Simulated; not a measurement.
Input file:

```yaml
crystal:
  periodic: [false, false, false]
  atoms:
    - {symbol: F, position_ang: [0.002337, -0.313170, 2.355946]}
    - {symbol: Ga, position_ang: [0.001504, -0.339193, 0.615325]}
    - {symbol: P, position_ang: [0.049468, -0.357240, -1.560884]}
    - {symbol: H, position_ang: [-0.053309, 1.009602, -1.410387]}
basis:
  gaussian: {orbitals: 6-31G}
correlation: {active_space: {ras: {orbitals: [13, 0, 25], electrons: 26, max_holes: 2, max_particles: 2}, fixed_orbitals: true}}
```

```sh
$ dft run in.yaml --threads 1 --pin off --events-out ev --progress --plain --max-ram 2393MiB
```

The program prints:

```
504 factors; integrals over basis functions are off by at most 3.1e-4 eV
mean field evaluation 1: about -64315.2353 eV, gradient 3.0e1 eV
mean field evaluation 2: about -64315.2950 eV, gradient 3.0e1 eV
mean field evaluation 4: about -64317.3132 eV, gradient 1.6e0 eV
mean field evaluation 8: about -64317.3361 eV, gradient 2.8e-3 eV
mean field -64317.33612858 eV, -2363.6185068691 hartree, gradient 2.8e-6 eV, S^2 0.000000; 0 other end points of the search recorded, 0 dependent functions left out
reference -64317.33612858 eV, -2363.6185068691 hartree; 28, 28 occupied and 25, 25 virtual orbitals, 504 factors
state -64326.77761565 eV, -2363.9654751194 hartree
Total energy: -64326.77761565 eV, -2363.9654751194 hartree
```

Natural occupations: 1.9943 1.9942 1.9942 1.9941 1.9937 1.9928 1.9895 1.9854 1.9847 1.9802 1.9775 1.9763 1.9671 0.0312 0.0248 0.0181 0.0168 0.0127 0.0109 0.0084 0.0078 0.0059 0.0056 0.0055.

Ran on 1 thread of Arm Neoverse V2, shared host: 4.8 s wall, 0.15 GiB peak host memory.
